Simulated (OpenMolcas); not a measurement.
# C2H4Si (ethynylsilane): levels of theory compared

Wanted: a comparison of 6 runs (HF/3-21G, B3LYP/6-31G*, BHLYP/6-311+G**, BLYP/6-311+G**, SVWN5/6-311+G**, MP2/6-311+G**) of C2H4Si (ethynylsilane). 

The calculation is run with OpenMolcas 26.06.

## Step 1: The molecule

The species is C2H4Si (7 atoms), meant as a singlet with charge 0. SMILES: `C#C[SiH3]`. The shape is that of a PBE0-D4/def2-TZVP optimisation.

Bond lengths: C1–C2 1.206 Å, C2–Si3 1.823 Å, C1–H4 1.066 Å, Si3–H5 1.483 Å, Si3–H6 1.483 Å, Si3–H7 1.483 Å. Angles: C1–C2–Si3 180.0°, C2–C1–H4 180.0°, C2–Si3–H5 109.3°, C2–Si3–H6 109.3°, C2–Si3–H7 109.3°, H5–Si3–H6 109.6°, H5–Si3–H7 109.6°, H6–Si3–H7 109.6°.

## Step 2: Energy and gradient at HF/3-21G (run 1)

calc.input

```
* C2H4Si Hartree-Fock
>>> EXPORT MOLCAS_PRINT=2

&GATEWAY
 BASLIB=$CurrDir
 COORD
 7
 angstrom
 C       -0.580700      -1.871400       0.172200
 C       -0.218500      -0.726500       0.062400
 Si       0.329800       1.004300      -0.103800
 H       -0.901000      -2.883500       0.269300
 H       -0.094500       1.528300      -1.425000
 H       -0.281700       1.818100       0.974900
 H        1.807900       1.062900       0.004400
 BASIS=3-21G
 GROUP=NoSym

&SEWARD

&SCF
 THRESHOLDS=1e-10 1e-07 1e-07 1e-05
 PRORBITALS=1 2

&ALASKA
```

The basis set 3-21G is read from a file made from the Basis Set Exchange's data (not shown).

The run is started by

```console
$ export MOLCAS_MEM=1860
$ pymolcas calc.input > calc.log
```

The log of the run:

```text
--- Start Module: gateway ---
[...]
--- Stop Module: gateway /rc=_RC_ALL_IS_WELL_ ---
[...]
      Basis functions           39
[...]
--- Start Module: scf ---
[...]
       Convergence after  11 Iterations
[...]
::    Total SCF energy                               -364.9640927220
[...]
      Total spin, S                                     0.0000000000
[...]
      Total electronic charge=   30.000000
      Total            charge=   -0.000000
[...]
      Dipole Moment (debye):
      Origin of the operator (angstrom)=    0.0031   -0.0275   -0.0048
                   X= -1.4340E-01               Y= -4.5499E-01               Z=  4.3830E-02           Total=  4.7907E-01
      Quadrupole Moment (debye*angstrom):
[...]
--- Stop Module: scf /rc=_RC_ALL_IS_WELL_ ---
--- Start Module: alaska ---
[...]
 *              Molecular gradients               *
 **************************************************
  Irreducible representation: a
 ------------------------------------------------------------------------------------------
                              X                       Y                       Z
 ------------------------------------------------------------------------------------------
  C1               -4.38190836281294E-03   -1.39338870430308E-02    1.32864761093532E-03
  C2                1.34799450328185E-02    4.26950650452103E-02   -4.08906835271017E-03
  SI3              -4.90427934524140E-03   -1.55492450395629E-02    1.53154148017309E-03
  H4               -3.44114199448442E-03   -1.08608611293812E-02    1.04341274327119E-03
  H5               -2.70191185440249E-04   -7.72999685595188E-04    2.47731646374483E-05
  H6               -2.59667881410408E-04   -7.85983863428097E-04    8.38626459378489E-05
  H7               -2.22756263411394E-04   -7.92088284200188E-04    7.68307077508301E-05
 ------------------------------------------------------------------------------------------
--- Stop Module: alaska /rc=_RC_ALL_IS_WELL_ ---
[...]
```

Run time: 1.8 s. Hardware: 1 thread of Arm Neoverse V2, shared host; peak memory 0.37 GiB.

## Step 3: Energy and forces at B3LYP/6-31G(d) (Cartesian functions) (run 2)

test.input

```
&GATEWAY
BasLib
$CurrDir
Coord
7
angstrom
C       -0.580700      -1.871400       0.172200
C       -0.218500      -0.726500       0.062400
Si       0.329800       1.004300      -0.103800
H       -0.901000      -2.883500       0.269300
H       -0.094500       1.528300      -1.425000
H       -0.281700       1.818100       0.974900
H        1.807900       1.062900       0.004400
Basis
6-31Gs
Group
NoSym
&SEWARD
GridInput
Grid=UltraFine
End of Grid
&SCF
KSDFT
B3LYP
Thresholds
1e-10 1e-07 1e-07 1e-05
PrOrbitals
1
&ALASKA
```

The basis set 6-31G* is read from a file made from the Basis Set Exchange's data (not shown).

The run is started by

```console
$ export MOLCAS_MEM=1860
$ pymolcas test.input > test.log
```

The log of the run:

```text
--- Start Module: gateway ---
[...]
--- Stop Module: gateway /rc=_RC_ALL_IS_WELL_ ---
[...]
      Basis functions           57
[...]
--- Start Module: scf ---
[...]
       Convergence after  12 Iterations
[...]
::    Total KS-DFT energy                            -368.0391120924
[...]
      Total spin, S                                     0.0000000000
[...]
      Total electronic charge=   30.000000
      Total            charge=   -0.000000
[...]
      Dipole Moment (debye):
      Origin of the operator (angstrom)=    0.0031   -0.0275   -0.0048
                   X= -1.3907E-01               Y= -4.4059E-01               Z=  4.2463E-02           Total=  4.6396E-01
      Quadrupole Moment (debye*angstrom):
[...]
--- Stop Module: scf /rc=_RC_ALL_IS_WELL_ ---
[...]
--- Start Module: alaska ---
[...]
 *              Molecular gradients               *
 **************************************************
  Irreducible representation: a
 ------------------------------------------------------------------------------------------
                              X                       Y                       Z
 ------------------------------------------------------------------------------------------
  C1                4.63858859362709E-03    1.46407264695370E-02   -1.40634281573715E-03
  C2               -4.36589159750767E-03   -1.37573301268170E-02    1.32122723689221E-03
  SI3               3.39665275852497E-04    1.02517576679517E-03   -5.51412286042829E-05
  H4                4.44895924602617E-04    1.40328320078087E-03   -1.34599713441153E-04
  H5               -2.20307477438286E-04   -1.10994017475230E-03    3.96490789412951E-04
  H6               -1.56053892557573E-04   -1.19842831069406E-03   -1.86391123855767E-04
  H7               -6.80896826573019E-04   -1.00348682485696E-03    6.47568553349132E-05
 ------------------------------------------------------------------------------------------
--- Stop Module: alaska /rc=_RC_ALL_IS_WELL_ ---
[...]
```

Run time: 14 s. Hardware: 1 thread of Arm Neoverse V2, shared host; peak memory 0.39 GiB.

Runs 3 to 4 aren't shown in full; the table further down has their settings and results.

## Step 4: Energy and forces at SVWN5/6-311+G(d,p) (run 5)

calc.inp

```
>>> EXPORT MOLCAS_PRINT=2

&GATEWAY
 BasLib
 $CurrDir
 Coord
 7
 angstrom
 C       -0.580700      -1.871400       0.172200
 C       -0.218500      -0.726500       0.062400
 Si       0.329800       1.004300      -0.103800
 H       -0.901000      -2.883500       0.269300
 H       -0.094500       1.528300      -1.425000
 H       -0.281700       1.818100       0.974900
 H        1.807900       1.062900       0.004400
 Basis
 6-311pGss
 Group
 NoSym

&SEWARD
 GridInput
 Grid=UltraFine
 End of Grid

&SCF
 KSDFT
 SVWN5
 Thresholds
 1e-10 1e-07 1e-07 1e-05
 PrOrbitals
 1

&ALASKA
```

The basis set 6-311+G** is read from a file made from the Basis Set Exchange's data (not shown).

The run is started by

```console
$ export MOLCAS_MEM=1860
$ pymolcas calc.inp > calc.log
```

The log of the run:

```text
--- Start Module: gateway ---
[...]
--- Stop Module: gateway /rc=_RC_ALL_IS_WELL_ ---
[...]
      Basis functions           98
[...]
--- Start Module: scf ---
[...]
       Convergence after  17 Iterations
[...]
::    Total KS-DFT energy                            -366.1563467053
[...]
      Total spin, S                                     0.0000000000
[...]
      Total electronic charge=   30.000000
      Total            charge=   -0.000000
[...]
      Dipole Moment (debye):
      Origin of the operator (angstrom)=    0.0031   -0.0275   -0.0048
                   X= -6.7483E-02               Y= -2.1486E-01               Z=  2.0684E-02           Total=  2.2615E-01
      Quadrupole Moment (debye*angstrom):
[...]
--- Stop Module: scf /rc=_RC_ALL_IS_WELL_ ---
[...]
--- Start Module: alaska ---
[...]
 *              Molecular gradients               *
 **************************************************
  Irreducible representation: a
 ------------------------------------------------------------------------------------------
                              X                       Y                       Z
 ------------------------------------------------------------------------------------------
  C1                2.19472730750869E-03    6.92014911275152E-03   -6.65420040047993E-04
  C2               -5.24510534468159E-03   -1.65371563796093E-02    1.58814582131683E-03
  SI3               2.20885047562547E-03    6.93127262489579E-03   -6.23902313438451E-04
  H4                2.14713867872951E-03    6.78400021821357E-03   -6.50683798545271E-04
  H5                1.29795875726768E-03   -1.53611427633016E-03    3.99597981682565E-03
  H6                1.88544145367020E-03   -2.43549262285825E-03   -3.30602823645432E-03
  H7               -4.48901132815882E-03   -1.26658677064184E-04   -3.38091249650979E-04
 ------------------------------------------------------------------------------------------
--- Stop Module: alaska /rc=_RC_ALL_IS_WELL_ ---
[...]
```

It took 24 s on 1 thread of Arm Neoverse V2, shared host; peak memory 0.54 GiB.

## Step 5: The energy at MP2/6-311+G(d,p) (run 6)

mol.xyz

```xyz
7

C     -0.580700    -1.871400     0.172200
C     -0.218500    -0.726500     0.062400
Si     0.329800     1.004300    -0.103800
H     -0.901000    -2.883500     0.269300
H     -0.094500     1.528300    -1.425000
H     -0.281700     1.818100     0.974900
H      1.807900     1.062900     0.004400
```

run.input

```
&gateway
  baslib
  $CurrDir
  coord
  mol.xyz
  basis
  6-311pGss
  group
  NoSym

&seward

&scf
  thresholds
  1e-10 1e-07 1e-07 1e-05
  prorbitals
  1 1

&mbpt2
  frozen
  7
```

The basis set 6-311+G** is read from a file made from the Basis Set Exchange's data (not shown).

The run is started by

```console
$ export MOLCAS_MEM=1860
$ pymolcas run.input > run.log
```

The log of the run:

```text
--- Start Module: gateway ---
[...]
--- Stop Module: gateway /rc=_RC_ALL_IS_WELL_ ---
[...]
      Basis functions           98
[...]
--- Start Module: scf ---
[...]
       Convergence after  12 Iterations
[...]
::    Total SCF energy                               -366.9607644684
[...]
      Total spin, S                                     0.0000000000
[...]
      Total electronic charge=   30.000000
      Total            charge=   -0.000000
[...]
      Dipole Moment (debye):
      Origin of the operator (angstrom)=    0.0031   -0.0275   -0.0048
                   X= -1.2663E-01               Y= -4.0187E-01               Z=  3.8725E-02           Total=  4.2313E-01
      Quadrupole Moment (debye*angstrom):
[...]
--- Stop Module: scf /rc=_RC_ALL_IS_WELL_ ---
[...]
--- Start Module: mbpt2 ---
[...]
WARNING!
Default frozen orbitals as non valence orbitals is overwritten by user input.
Default values:   4
[...]
       Reference weight ( Cref**2 )         =        0.86777
::    Total MBPT2 energy                             -367.3310163863
[...]
      Total MBPT2 calculations                           0.30      0.32
--- Stop Module: mbpt2 /rc=_RC_ALL_IS_WELL_ ---
[...]
```

Wall time 7.5 s (1 thread of Arm Neoverse V2, shared host); peak memory 0.54 GiB.

## Step 6: The series

```
run                               level  Cartesian functions  integration grid  energy (Eh)  dipole moment (D) of the reference  HOMO energy (eV)  LUMO energy (eV)  wall time
  1                            HF/3-21G                   no                 –  -364.964093                                0.48            -10.94              4.26      1.8 s
  2  B3LYP/6-31G* (Cartesian functions)                  yes         UltraFine  -368.039112                                0.46             -7.71              0.24       14 s
  3                     BHLYP/6-311+G**                   no         UltraFine  -368.014770                                0.34             -9.36              0.48       29 s
  4                      BLYP/6-311+G**                   no         UltraFine  -368.030115                                0.30             -6.94             -0.90       31 s
  5                     SVWN5/6-311+G**                   no         UltraFine  -366.156347                                0.23             -7.24             -1.22       24 s
  6                       MP2/6-311+G**                   no                 –  -367.331016                                0.42            -11.02              1.40      7.5 s
```

## Step 7: Outcome

| quantity | value |
| --- | --- |
| run 6: total energy | -367.33102 Eh |
| run 6: dipole moment (mean-field density) | 0.42 D |
| run 6: HOMO energy (Hartree–Fock orbitals) | -11.02 eV |
| run 6: LUMO energy (Hartree–Fock orbitals) | 1.40 eV |
| run 6: HOMO–LUMO gap (Hartree–Fock orbitals) | 12.42 eV |
| run 6: correlation energy (7 core orbitals frozen) | -370.3 mEh |

What this shows: Over runs 1, 2, 3, 4, 5 the dipole moment (its size) runs from 0.23 D (SVWN5/6-311+G**) to 0.48 D (HF/3-21G). The two ends differ in method and basis. Over runs 1, 2, 3, 4, 5 the HOMO–LUMO gap runs from 6.02 eV (SVWN5/6-311+G**) to 15.20 eV (HF/3-21G). Totals of different functionals can't be ranked against each other. All runs together took 1.8 min, the longest 31 s.
